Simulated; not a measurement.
# singlet [HO2]− at 6 levels

Wanted: a comparison of 6 runs (B2PLYP/STO-3G, r2SCAN0/STO-3G, revPBE/STO-3G, wB97M-V/STO-3G, wB97X/STO-3G, MP2/STO-3G) of singlet [HO2]−. 

The results are computed with an electronic-structure code.

50 further runs of the same task are left out: 16 that didn't finish, 34 set aside as unsound or not needed.

## Step 1: Starting point

[HO2]− has 3 atoms, charge -1, and is taken as a singlet. As SMILES of the parent species, `[O]O`. Geometry: relaxed at PBE0-D4/def2-TZVP. That shape belongs to the parent species and isn't relaxed for this state.

Bond lengths: O1–O2 1.309 Å, O2–H3 0.975 Å. Angles: O1–O2–H3 105.8°.

## Step 2: The energy at B2PLYP/STO-3G (run 1)

run.yaml reads:

```yaml
crystal:
  periodic: [false, false, false]
  atoms:
    - {symbol: O, position_ang: [-0.355150, 0.941950, -0.088650]}
    - {symbol: O, position_ang: [-0.244540, -0.359400, -0.172440]}
    - {symbol: H, position_ang: [0.599690, -0.582550, 0.261090]}
basis:
  gaussian: {orbitals: STO-3G}
total_charge: -1
hamiltonian: {xc: {name: B2PLYP}}
correlation: {frozen_orbitals: {H: 0, O: 1}}
accuracy: high
```

On the command line:

```
dft run run.yaml --threads 1 --pin off --max-ram 3480MiB --events-out events.jsonl --progress --plain --runs-dir runs
```

Log:

```text
Warning: RAYON_NUM_THREADS=1 ignored (pool sized by the plan → 1); use --threads N
Functional definition: B2PLYP
  name "B2PLYP"
  parameter a = 0.53
  parameter c = 0.27
  exchange = (1 - a)*b88_x + a*exact_x
  correlation = (1 - c)*lyp_c + c*(mp2_os + mp2_ss)
168 factors; integrals over basis functions are off by at most 3.9e-8 eV
mean field evaluation 1: about -4035.2758 eV, gradient 2.2e1 eV
mean field evaluation 2: about -4035.3370 eV, gradient 2.2e1 eV
mean field evaluation 4: about -4037.0279 eV, gradient 9.2e-1 eV
mean field evaluation 8: about -4037.0300 eV, gradient 2.5e-3 eV
mean field evaluation 16: about -4037.0300 eV, gradient 9.5e-9 eV
mean field -4037.02998870 eV, -148.3581156874 hartree, gradient 1.1e-8 eV, S^2 0.000000; 0 other end points of the search recorded, 0 dependent functions left out
2 core orbitals not correlated: weight in the atoms' cores, before any rotation towards them, 1.000 or more for the frozen orbitals, at most 0.000 for the correlated occupied ones
reference -4037.02999919 eV, -148.3581160730 hartree; 7, 7 occupied and 2, 2 virtual orbitals, 168 factors
second order -1.65121767 eV of doubles, -0.00000000 eV of singles
Total energy: -4037.47582796 eV, -148.3744999782 hartree
```

Wall time 0.54 s (1 thread of Arm Neoverse V2, shared host).

## Step 3: A single-point energy at r2SCAN0/STO-3G (run 2)

molecule.yaml reads:

```yaml
crystal:
  periodic: [false, false, false]
  atoms:
    - {symbol: O, position_ang: [-0.355150, 0.941950, -0.088650]}
    - {symbol: O, position_ang: [-0.244540, -0.359400, -0.172440]}
    - {symbol: H, position_ang: [0.599690, -0.582550, 0.261090]}
basis:
  gaussian: {orbitals: STO-3G}
total_charge: -1
hamiltonian: {xc: {name: r2SCAN0}}
accuracy: high
```

On the command line:

```
dft run molecule.yaml --threads 1 --pin off --max-ram 3480MiB --events-out events.jsonl --progress --plain --runs-dir runs
```

Log:

```text
Warning: RAYON_NUM_THREADS=1 ignored (pool sized by the plan → 1); use --threads N
Functional definition: r2SCAN0
  name "r2SCAN0"
  parameter a = 0.25
  parameter k0 = 0.174
  parameter k1 = 0.065
  parameter a1 = 4.9479
  exchange = (1 - a)*r2scan_x(k0 = k0, k1 = k1, a1 = a1) + a*exact_x
  correlation = r2scan_c
168 factors; integrals over basis functions are off by at most 3.9e-8 eV
mean field evaluation 1: about -4039.7723 eV, gradient 2.3e1 eV
mean field evaluation 2: about -4040.3184 eV, gradient 1.9e1 eV
mean field evaluation 4: about -4041.4527 eV, gradient 6.6e-2 eV
mean field evaluation 8: about -4041.4671 eV, gradient 2.2e-3 eV
mean field evaluation 16: about -4041.4671 eV, gradient 1.1e-8 eV
mean field -4041.46706212 eV, -148.5211751281 hartree, gradient 1.1e-8 eV, S^2 0.000000; 0 other end points of the search recorded, 0 dependent functions left out
reference -4041.46706228 eV, -148.5211751339 hartree; 9, 9 occupied and 2, 2 virtual orbitals, 168 factors
Total energy: -4041.46706228 eV, -148.5211751339 hartree
```

Run time: 1.1 s. Hardware: 1 thread of Arm Neoverse V2, shared host; peak memory 0.098 GiB.

Runs 3 to 5 aren't shown in full; the table further down has their settings and results.

## Step 4: The energy at MP2/STO-3G (run 6)

input.yaml reads:

```yaml
basis:
  gaussian: {orbitals: STO-3G}
crystal:
  periodic: [false, false, false]
  atoms:
    - {symbol: O, position_ang: [-0.355150, 0.941950, -0.088650]}
    - {symbol: O, position_ang: [-0.244540, -0.359400, -0.172440]}
    - {symbol: H, position_ang: [0.599690, -0.582550, 0.261090]}
total_charge: -1
correlation: {method: mp2, frozen_orbitals: {H: 0, O: 1}}
accuracy: high
```

On the command line:

```
dft run input.yaml --threads 1 --pin off --max-ram 3480MiB --events-out events.jsonl --progress --plain --runs-dir runs
```

Log:

```text
Warning: RAYON_NUM_THREADS=1 ignored (pool sized by the plan → 1); use --threads N
Functional definition: HF
  name "HF"
  exchange = exact_x
  correlation = 0
168 factors; integrals over basis functions are off by at most 3.9e-8 eV
mean field evaluation 1: about -4023.0102 eV, gradient 2.1e1 eV
mean field evaluation 2: about -4023.1520 eV, gradient 2.1e1 eV
mean field evaluation 4: about -4024.8956 eV, gradient 1.2e0 eV
mean field evaluation 8: about -4024.9015 eV, gradient 9.8e-4 eV
mean field -4024.90147590 eV, -147.9124010632 hartree, gradient 1.7e-8 eV, S^2 0.000000; 0 other end points of the search recorded, 0 dependent functions left out
2 core orbitals not correlated: weight in the atoms' cores, before any rotation towards them, 1.000 or more for the frozen orbitals, at most 0.000 for the correlated occupied ones
reference -4024.90147590 eV, -147.9124010632 hartree; 7, 7 occupied and 2, 2 virtual orbitals, 168 factors
second order -1.22732350 eV of doubles, -0.00000000 eV of singles
Total energy: -4026.12879940 eV, -147.9575043699 hartree
```

It took 0.06 s on 1 thread of Arm Neoverse V2, shared host.

## Step 5: Overview of the runs

```
run           level  frozen core orbitals  energy (Eh)  wall time
  1   B2PLYP/STO-3G                     2  -148.374500     0.54 s
  2  r2SCAN0/STO-3G                     –  -148.521175      1.1 s
  3   revPBE/STO-3G                     –  -148.531506      0.4 s
  4  wB97M-V/STO-3G                     –  -148.576930        6 s
  5    wB97X/STO-3G                     –  -148.558878      1.6 s
  6      MP2/STO-3G                     2  -147.957504     0.06 s
```

## Step 6: Summary of results

| quantity | value |
| --- | --- |
| run 6: total energy | -147.95750 Eh |
| run 6: correlation energy (2 core orbitals frozen) | -45.1 mEh |

**Reading.** Totals of different functionals can't be ranked against each other. In runs 1, 2, 3, 4, 5, 6 the basis is minimal, so the values are rough. All runs together took 9.7 s, the longest 6 s.
